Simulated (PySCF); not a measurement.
Species: C₄H₆F₂.
Numbering: `[F:1][C@@H:2]1[CH2:3][CH2:4][C@@H:5]1[F:6]` (hydrogens: H7 on C2; H8, H9 on C3; H10, H11 on C4; H12 on C5)

Method: PBE0-D3(BJ)/def2-SVP geometry optimisation, gas phase in PySCF.

**Question.** List the bond lengths, angles and torsions at this level.

**Answer.** 
```
         bond  length (Å)   order
        F1–C2       1.357  single
 C2–C3, C4–C5       1.532  single
        C3–C4       1.545  single
        C5–F6       1.370  single
        C2–C5       1.535  single
C2–H7, C5–H12       1.103  single
C3–H8, C4–H10       1.099  single
C3–H9, C4–H11       1.099  single
```

Bonds in one row agree within 0.01 Å and their mean is given. Orders are formal, as drawn. A selection of angles:
```
    angle  degrees
 F1–C2–C3    118.6
 F1–C2–C5    117.4
 F1–C2–H7    109.0
 C3–C2–C5     89.0
 C3–C2–H7    111.4
 C5–C2–H7    110.0
 C2–C3–C4     86.9
 C2–C3–H8    109.5
 C2–C3–H9    118.6
 C4–C3–H8    110.8
 C4–C3–H9    119.5
 H8–C3–H9    109.7
C3–C4–H10    117.9
C3–C4–H11    113.1
C5–C4–H10    114.9
C5–C4–H11    112.0
 C4–C5–F6    110.4
C4–C5–H12    119.9
F6–C5–H12    108.4
 C2–C5–C4     87.1
 C2–C5–F6    110.2
C2–C5–H12    119.3
```

Dihedral angles: F1–C2–C3–C4 -143° (anticlinal); C2–C3–C4–C5 22° (synperiplanar); C3–C4–C5–F6 89° (synclinal); F1–C2–C5–C4 144° (anticlinal).

Of the pairs four or more bonds apart, F6···H8 is among the closest relative to their van der Waals radii: 2.72 Å, 102 % of the sum of Bondi's values. The 4-membered ring C2–C3–C4–C5 has internal angles of 86.9° to 89.0°; it is puckered, 0.15 Å rms from its mean plane, widest ring torsion 22°.

Point group: C1 (no symmetry element, even within 0.4 Å). No frequency check. One conformer, not necessarily the lowest.

On Arm Neoverse V1, one thread, no GPU, shared host with 32 logical CPUs at a one-minute load of 30, this took 47 s wall and 0.48 GiB of memory at its peak. This is the geometry optimisation.
